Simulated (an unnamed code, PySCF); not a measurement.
Process, species as SMILES: CC (C2H6) [ethane] → [CH2]C + H atom (the C-H bond at the site shown breaks; other sites are not compared here)
Structures are relaxed separately at B3LYP-D3(BJ)/def2-TZVP in the unnamed code.

Wanted: bond dissociation energy (enthalpy at 298 K, with B3LYP-D3(BJ) rigid-rotor harmonic-oscillator terms from PySCF), in kcal/mol. Cores are frozen in the correlated levels unless marked. Open shells are spin-unrestricted. No spin-orbit coupling. Non-relativistic. CBS(X,Y): correlation extrapolated as X^-3; Hartree-Fock from the larger set. The bracket is a focal-point correction in the basis named.

From measured enthalpies of formation at 298 K: 101.0 kcal/mol (CC (C2H6) -20.0, ATcT 1.112; [CH2]C 28.9, G2/97 table; H atom 52.1, ATcT 1.112). It holds spin-orbit effects, which the calculations lack, and core correlation, which the frozen-core levels lack. This is an older compilation, not checked against later work.

| level | program | bond dissociation energy (kcal/mol) | error against measurement |
|---|---|---|---|
| HF/cc-pVTZ | unnamed code | 75.1 | -25.9 |
| BLYP-D3(BJ)/def2-TZVPD | unnamed code + dftd3 | 97.4 | -3.6 |
| BLYP-D4/def2-TZVPD | unnamed code + dftd4 | 97.4 | -3.6 |
| TPSS-D3(BJ)/def2-TZVPD | PySCF + dftd3 | 98.8 | -2.2 |
| r2SCAN-D4/def2-TZVPD | unnamed code + dftd4 | 95.2 | -5.8 |
| PBE0/def2-TZVP | unnamed code | 96.8 | -4.2 |
| TPSSh-D3(BJ)/def2-TZVPD | PySCF + dftd3 | 98.9 | -2.1 |
| MN15-D3(BJ)/def2-TZVPD | PySCF + dftd3 | 99.3 | -1.7 |
| LC-wPBE/def2-TZVPD | unnamed code | 96.6 | -4.4 |
| PBE-QIDH/def2-TZVPD | unnamed code | 97.8 | -3.2 |
| MP2/cc-pVDZ | unnamed code | 96.3 | -4.7 |
| MP2/def2-SVPD | unnamed code | 97.5 | -3.5 |
| MP2/aug-cc-pVTZ | unnamed code | 99.9 | -1.1 |
| MP2/def2-TZVPP | unnamed code | 99.7 | -1.3 |
| SCS-MP2/aug-cc-pVDZ | unnamed code | 97.8 | -3.2 |
| SCS-MP2/aug-cc-pVTZ | unnamed code | 101.7 | 0.7 |
| CCSD/cc-pVDZ | unnamed code | 96.5 | -4.5 |
| CCSD/def2-SVPD | unnamed code | 97.6 | -3.4 |
| CCSD(T)/def2-TZVPP | unnamed code | 100.0 | -1.0 |
| RI-MP2/CBS(def2-TZVPP,def2-QZVPP)+[CCSD(T)-MP2]/def2-SVP | unnamed code | 102.1 | 1.1 |
| RI-MP2/CBS(def2-TZVPPD,def2-QZVPPD)+[CCSD(T)-MP2]/def2-TZVPPD | unnamed code | 101.5 | 0.5 |
